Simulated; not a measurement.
Pulling on the Li1–Cl2 bond in LiCl (multiplicity 1 held). Energies count from the point at 2.017 Å.


R- and RO- levels are restricted; in cc, def2 and unpolarised 6-31G sets they are followed outwards from rest. Unrestricted levels (U-) break spin symmetry where that is lower. Curves can end on different states.

Correlated levels freeze the cores.

The values were computed with an electronic-structure code.

Task: One of these levels gives 3.347 eV for the energy at R = 8.067 Å. Which one is it?
A) U-HF/6-31G
B) R-HF/6-31G
C) U-MP2/6-31G

Result: A, U-HF/6-31G. The others give 4.661 (R-HF/6-31G), 3.887 (U-MP2/6-31G)

Doubts at one or more of the structures used: a restricted determinant that unrestricted orbitals would lower (R-HF/6-31G); a spin-contaminated determinant (U-HF/6-31G, U-MP2/6-31G).
